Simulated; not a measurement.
Reaction: BNH2Cl2 (SMILES ClB(Cl)N) → BCl2 (SMILES Cl[B]Cl, doublet) + NH2 (SMILES [NH2], doublet) (the B-N bond breaks)
Each species at its own B3LYP-D3(BJ)/def2-TZVP minimum, one conformer.

Quantity: bond dissociation energy (enthalpy at 298 K, B3LYP-D3(BJ) rigid-rotor harmonic-oscillator terms), in kcal/mol. Open shells are spin-unrestricted; no spin-orbit coupling. CBS(X,Y): correlation extrapolated as X^-3, Hartree-Fock from the larger set (Q,5: extrapolated as (X+1)exp(-9√X)). A bracket is a step between two methods taken in the basis named. The functionals are non-relativistic, so their misses hold any scalar relativity. Double hybrids freeze cores in their MP2 part. '+ core + X2C': CCSD(T) terms for core correlation (cc-pwCVTZ, 1s frozen past Ne) and scalar relativity (cc-pVTZ-DK).

CCSD(T)/CBS(cc-pV(Q+d)Z,cc-pV(5+d)Z) + [CCSDT(Q) - CCSD(T)]/cc-pV(D+d)Z + core + X2C gives 135.6 kcal/mol.

Task: What does PBE/def2-TZVPD give here, and how do the other levels compare?

Result: PBE gives 130.9 kcal/mol, 4.7 kcal/mol below it. Differences of the others: r2SCAN/def2-TZVPD -8.3; B3LYP/def2-TZVPD -7.1; wB97M-V/def2-TZVPD 1.8; B2PLYP/def2-TZVPD -3.8; CCSD(T)/CBS(cc-pV(Q+d)Z,cc-pV(5+d)Z) + core + X2C 0.2 kcal/mol. Nearer than PBE: wB97M-V/def2-TZVPD, B2PLYP/def2-TZVPD, CCSD(T)/CBS(cc-pV(Q+d)Z,cc-pV(5+d)Z) + core + X2C.
